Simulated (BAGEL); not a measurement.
# C3H8 (propane) at RI-MP2/def2-SVP (density fitting with qzvpp-jkfit)

What is the energy change on altering one bond length of C3H8 (propane) at RI-MP2/def2-SVP (density fitting with qzvpp-jkfit)? 

The results are computed with BAGEL 1.2.2.

## Step 1: Starting point

C3H8 has 11 atoms, charge 0, and is taken as a singlet. SMILES: `CCC`. Geometry: relaxed at PBE0-D4/def2-TZVP.

Bond lengths: C1–C2 1.519 Å, C2–C3 1.519 Å, C1–H4 1.094 Å, C1–H5 1.094 Å, C1–H6 1.093 Å, C2–H7 1.095 Å, C2–H8 1.095 Å, C3–H9 1.093 Å, C3–H10 1.094 Å, C3–H11 1.094 Å. Some angles: C1–C2–C3 112.7°, C1–C2–H7 109.5°, C1–C2–H8 109.5°, C3–C2–H7 109.5°, C3–C2–H8 109.5°, C2–C1–H4 111.1°, C2–C1–H5 111.1°, C2–C1–H6 111.7°, C2–C3–H9 111.7°, C2–C3–H10 111.0°.

## Step 2: The energy at RI-MP2/def2-SVP (density fitting with qzvpp-jkfit)

Contents of mp2.json:

```json
{ "bagel": [

{
  "title": "molecule",
  "basis": "svp",
  "df_basis": "qzvpp-jkfit",
  "angstrom": true,
  "geometry": [
    { "atom": "C", "xyz": [   -0.832500,    0.724300,   -0.658500 ] },
    { "atom": "C", "xyz": [   -0.124000,    0.185100,    0.572600 ] },
    { "atom": "C", "xyz": [    0.924300,   -0.861400,    0.234500 ] },
    { "atom": "H", "xyz": [   -1.340400,   -0.077400,   -1.202300 ] },
    { "atom": "H", "xyz": [   -0.122300,    1.189000,   -1.348600 ] },
    { "atom": "H", "xyz": [   -1.581700,    1.475200,   -0.396800 ] },
    { "atom": "H", "xyz": [    0.347000,    1.012100,    1.114700 ] },
    { "atom": "H", "xyz": [   -0.861000,   -0.244700,    1.259400 ] },
    { "atom": "H", "xyz": [    1.423000,   -1.237800,    1.130800 ] },
    { "atom": "H", "xyz": [    1.692700,   -0.448800,   -0.425700 ] },
    { "atom": "H", "xyz": [    0.475000,   -1.715700,   -0.280200 ] }
  ]
},
{
  "title": "hf"
},
{
  "title": "mp2",
  "ncore": 3
}

]}
```

Command:

```console
$ BAGEL_NUM_THREADS=1 BAGEL mp2.json > mp2.out
```

Standard output:

```text
* using 1 threads per process

  ===============================================================
  ===============================================================

  *** Geometry ***

  { "atom" : "C", "xyz" : [     -1.573197,      1.368729,     -1.244385 ] },
  { "atom" : "C", "xyz" : [     -0.234326,      0.349788,      1.082057 ] },
  { "atom" : "C", "xyz" : [      1.746674,     -1.627810,      0.443141 ] },
  { "atom" : "H", "xyz" : [     -2.532989,     -0.146265,     -2.272018 ] },
  { "atom" : "H", "xyz" : [     -0.231114,      2.246884,     -2.548485 ] },
  { "atom" : "H", "xyz" : [     -2.988980,      2.787724,     -0.749843 ] },
  { "atom" : "H", "xyz" : [      0.655735,      1.912592,      2.106478 ] },
  { "atom" : "H", "xyz" : [     -1.627054,     -0.462416,      2.379921 ] },
  { "atom" : "H", "xyz" : [      2.689080,     -2.339103,      2.136902 ] },
  { "atom" : "H", "xyz" : [      3.198739,     -0.848109,     -0.804456 ] },
  { "atom" : "H", "xyz" : [      0.897620,     -3.242203,     -0.529501 ] },

  Number of auxiliary basis functions:      369

  Since a DF basis is specified, we compute 2- and 3-index integrals:
    o Being stored without compression. Storage requirement is 0.020 GB

  Number of basis functions:       82
  Number of electrons      :       26

    * METHOD: MOLECULE                             0.14

  *** RHF ***

  === Nuclear Repulsion ===
    82.7890005473

      * DIIS with orbital gradients will be used.

  === RHF iteration (svp) ===
      0       -118.04475384          0.01682440           0.03
      1       -118.16066700          0.00738345           0.03
      2       -118.18080977          0.00155382           0.03
      3       -118.18205983          0.00019273           0.03
      4       -118.18207920          0.00005599           0.03
      5       -118.18208112          0.00001090           0.03
      6       -118.18208120          0.00000243           0.03
      7       -118.18208121          0.00000046           0.03
      8       -118.18208121          0.00000012           0.03
      9       -118.18208121          0.00000004           0.03
     10       -118.18208121          0.00000001           0.03
     11       -118.18208121          0.00000000           0.03
    * SCF iteration converged.

    * Permanent dipole moment:
           (    0.004307,    -0.006394,    -0.019714) a.u.

    * METHOD: HF                                   0.48

  *** RHF ***

  === Nuclear Repulsion ===
    82.7890005473

      * DIIS with orbital gradients will be used.

  === RHF iteration (svp) ===
      0       -118.18208121          0.00000000           0.03
    * SCF iteration converged.

    * Permanent dipole moment:
           (    0.004307,    -0.006394,    -0.019714) a.u.

  === DF-MP2 calculation ===

    * freezing 3 orbitals
    * 3-index integral transformation done
    * assembly done

      MP2 correlation energy:   -0.4446005119      0.03

      MP2 total energy:       -118.6266817175

    * METHOD: MP2                                  0.11

  ===============================================================
```

Run time: 0.86 s. Hardware: 1 thread of Arm Neoverse V1, shared host.

## Step 3: The distorted shape, same level

Contents of input.json:

```json
{ "bagel": [

{
  "title": "molecule",
  "basis": "svp",
  "df_basis": "qzvpp-jkfit",
  "angstrom": true,
  "geometry": [
    { "atom": "C", "xyz": [   -0.233118,    0.123558,   -0.867868 ] },
    { "atom": "C", "xyz": [    0.475382,   -0.415642,    0.363232 ] },
    { "atom": "C", "xyz": [    1.523682,   -1.462142,    0.025132 ] },
    { "atom": "H", "xyz": [   -0.741018,   -0.678142,   -1.411668 ] },
    { "atom": "H", "xyz": [    0.477082,    0.588258,   -1.557968 ] },
    { "atom": "H", "xyz": [   -1.581700,    1.475200,   -0.396800 ] },
    { "atom": "H", "xyz": [    0.946382,    0.411358,    0.905332 ] },
    { "atom": "H", "xyz": [   -0.261618,   -0.845442,    1.050032 ] },
    { "atom": "H", "xyz": [    2.022382,   -1.838542,    0.921432 ] },
    { "atom": "H", "xyz": [    2.292082,   -1.049542,   -0.635068 ] },
    { "atom": "H", "xyz": [    1.074382,   -2.316442,   -0.489568 ] }
  ]
},
{
  "title": "hf"
},
{
  "title": "mp2",
  "ncore": 3
}

]}
```

Command:

```console
$ BAGEL_NUM_THREADS=1 BAGEL input.json > input.out
```

Standard output:

```text
* using 1 threads per process

  ===============================================================
  ===============================================================

  *** Geometry ***

  { "atom" : "C", "xyz" : [     -0.440529,      0.233491,     -1.640033 ] },
  { "atom" : "C", "xyz" : [      0.898342,     -0.785450,      0.686409 ] },
  { "atom" : "C", "xyz" : [      2.879342,     -2.763048,      0.047493 ] },
  { "atom" : "H", "xyz" : [     -1.400321,     -1.281503,     -2.667666 ] },
  { "atom" : "H", "xyz" : [      0.901554,      1.111647,     -2.944133 ] },
  { "atom" : "H", "xyz" : [     -2.988980,      2.787724,     -0.749843 ] },
  { "atom" : "H", "xyz" : [      1.788403,      0.777354,      1.710830 ] },
  { "atom" : "H", "xyz" : [     -0.494386,     -1.597654,      1.984273 ] },
  { "atom" : "H", "xyz" : [      3.821748,     -3.474341,      1.741254 ] },
  { "atom" : "H", "xyz" : [      4.331407,     -1.983347,     -1.200105 ] },
  { "atom" : "H", "xyz" : [      2.030288,     -4.377441,     -0.925149 ] },

  Number of auxiliary basis functions:      369

  Since a DF basis is specified, we compute 2- and 3-index integrals:
    o Being stored without compression. Storage requirement is 0.020 GB

  Number of basis functions:       82
  Number of electrons      :       26

    * METHOD: MOLECULE                             0.15

  *** RHF ***

  === Nuclear Repulsion ===
    80.6376735756

      * DIIS with orbital gradients will be used.

  === RHF iteration (svp) ===
      0       -117.87563743          0.01738707           0.03
      1       -118.00037975          0.00994497           0.03
      2       -118.03871353          0.00174798           0.03
      3       -118.04096447          0.00040024           0.03
      4       -118.04105543          0.00010536           0.03
      5       -118.04106984          0.00003496           0.03
      6       -118.04107093          0.00000761           0.03
      7       -118.04107098          0.00000230           0.03
      8       -118.04107098          0.00000086           0.03
      9       -118.04107098          0.00000018           0.03
     10       -118.04107098          0.00000006           0.03
     11       -118.04107098          0.00000002           0.03
     12       -118.04107098          0.00000001           0.03
    * SCF iteration converged.

    * Permanent dipole moment:
           (   -0.513415,     0.498771,     0.043020) a.u.

    * METHOD: HF                                   0.53

  *** RHF ***

  === Nuclear Repulsion ===
    80.6376735756

      * DIIS with orbital gradients will be used.

  === RHF iteration (svp) ===
      0       -118.04107098          0.00000000           0.03
    * SCF iteration converged.

    * Permanent dipole moment:
           (   -0.513415,     0.498771,     0.043020) a.u.

  === DF-MP2 calculation ===

    * freezing 3 orbitals
    * 3-index integral transformation done
    * assembly done

      MP2 correlation energy:   -0.4543809991      0.03

      MP2 total energy:       -118.4954519799

    * METHOD: MP2                                  0.11

  ===============================================================
```

It took 0.93 s on 1 thread of Arm Neoverse V1, shared host.

## Step 4: Outcome

Level: RI-MP2/def2-SVP (density fitting with qzvpp-jkfit), 3 core orbitals frozen.

| quantity | value |
| --- | --- |
| first shape: total energy | -118.62668 Eh |
| first shape: correlation energy (3 core orbitals frozen) | -444.6 mEh |
| distorted shape: total energy | -118.49545 Eh |
| distorted shape: correlation energy (3 core orbitals frozen) | -454.4 mEh |
| energy change with the C1–H6 bond stretched from 1.093 to 1.967 Å | 3.571 eV |

One bond (distorted shape) is far stretched, which a spin-restricted single reference describes badly; perturbation theory on it can break down and give far too much correlation. With the C1–H6 bond stretched from 1.093 to 1.967 Å the energy rises by 3.57 eV (345 kJ/mol). The first shape isn't relaxed at this level, so the change isn't measured from a minimum. A restricted reference can't describe the breaking bond well at this length.
